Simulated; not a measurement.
C3H5N can be A, `CCC#N`, or B, `CC1C=N1`.

Gas-phase electronic energies from the program, PBE0-D4/def2-TZVP geometries. CBS: MP2 limit from def2 TZ/QZ plus the TZ coupled-cluster correction, frozen cores. DFT in def2-TZVPP.

A:

```xyz
9

C     0.4959   -0.5799    0.6785
C    -0.6041    0.1132   -0.1199
C    -0.0725    0.9776   -1.1623
N     0.3657    1.6556   -1.9807
H     1.1419    0.1503    1.1671
H     0.0522   -1.2161    1.4455
H     1.1152   -1.2013    0.0306
H    -1.2333    0.7225    0.5350
H    -1.2610   -0.6218   -0.5938
```

B:

```xyz
9

C    -0.798    0.527    0.571
C    -0.019   -0.100   -0.547
C     1.320   -0.613   -0.386
N     0.477   -1.534   -0.377
H    -1.851    0.235    0.523
H    -0.404    0.220    1.541
H    -0.752    1.618    0.513
H    -0.365    0.139   -1.551
H     2.392   -0.490   -0.287
```

Which isomer does CCSD(T)/CBS put lower? Give the gap. (An estimate is asked.)

The program gave: A, by 184.9 kJ/mol.

Give E(B) − E(A) in kJ/mol with r2SCAN-D4, BLYP-D4, PBE0-D4, CCSD(T)/def2-TZVPP, CCSD(T)/def2-SVP, ωB97M-V, MP2/def2-TZVPP. (Estimate.)

The calculation gave: r2SCAN-D4 174.1, BLYP-D4 184.5, PBE0-D4 168.5, CCSD(T)/def2-TZVPP 189.0, CCSD(T)/def2-SVP 187.1, ωB97M-V 180.5, MP2/def2-TZVPP 191.3. None reverses the order clearly.

Does the order hold for the free energy at 298.15 K (harmonic terms from PBE0-D4)? (An estimate is asked.)

The program gave: Yes: G(B) − G(A) = +182.7 kJ/mol.

Largest T1 diagnostic: 0.012.

From PBE to PBE0 (25 % exact exchange), in def2-TZVPP and without D4, E(B) − E(A) moves by +4.1 kJ/mol. Leaving LDA and LC-ωPBE aside and taking each functional with its dispersion term where it has one, the values, not all of them listed here, spread over 29.4 kJ/mol, from PBE-D4 to BHLYP-D4. LDA lies −14.0 kJ/mol from PBE without D4.

Wall-clock times of runs on species here (9 atoms): BLYP-D4/def2-TZVPP single point (2 runs), 1.1 to 1.9 s each; PBE-D4/def2-TZVPP single point (2 runs), 1.4 to 2.4 s each; PBE0-D4/def2-TZVPP single point (2 runs), 1.6 to 2.6 s each; B97M-V/def2-TZVPP single point (2 runs), 4.9 to 9 s each; PBE0-D4/def2-TZVP relaxation (2 runs), 8.5 to 18 s each; PBE0-D4/def2-TZVP vibrational analysis (2 runs), 55 to 97 s each. They ran on 2 to 4 threads of Arm Neoverse V1. The hosts were shared, so the times are rough. The program was a development build.
